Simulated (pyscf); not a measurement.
One four-centre exchange on the singlet surface with elements of a group swapped. The saddle in the F–GaH₂ row is of another kind: OH is already bound to gallium, and H₂ forms from a hydrogen passed to fluorine and one on gallium, so that barrier isn't like for like with the others. ωB97M-D3(BJ)/def2-TZVP, kJ/mol, from the separated reactants. Single points on ωB97X-D3(BJ)/def2-SVP structures (PySCF, gas phase).

```
step                                barrier  reaction energy  imaginary mode (i cm⁻¹)
-------------------------------  ----------  ---------------  -----------------------
H₂Al–Cl + H₂O → HO–AlH–Cl + H₂   (withheld)       (withheld)                     1308
Cl–GaH₂ + H₂O -> HO–GaH–Cl + H₂        50.3            -46.5                     1333
H₂O + F–GaH₂ → HO–GaH–F + H₂           66.1            -46.0                     1072
H₂O + F–AlH₂ → HO–AlH–F + H₂          -27.2           -126.5                     1294
```

Problem. Fill in the missing entries.

Solution. 
- H₂Al–Cl + H₂O → HO–AlH–Cl + H₂, barrier: -26.5
- H₂Al–Cl + H₂O → HO–AlH–Cl + H₂, reaction energy: -125.9

Row 1: On the reactant side the descent ends in an adduct with a Al–O contact, 106.3 kJ/mol under the separated species and 75.8 kJ/mol under the saddle at ωB97X-D3(BJ)/def2-TZVP. Row 2: On the reactant side the descent ends in an adduct with a Ga–O contact, 79.6 kJ/mol under the separated species and 123.3 kJ/mol under the saddle at ωB97X-D3(BJ)/def2-TZVP. Row 3: On the reactant side the descent stopped before it had relaxed, at a structure with Ga–O and F–H contacts, so it gives no depth for the adduct. Row 4: On the reactant side the descent ends in an adduct with a Al–O contact, 103.6 kJ/mol under the separated species and 72.8 kJ/mol under the saddle at ωB97X-D3(BJ)/def2-TZVP. Each row is the saddle that its search found. Elements up to Kr have no core potential and no relativistic terms here.
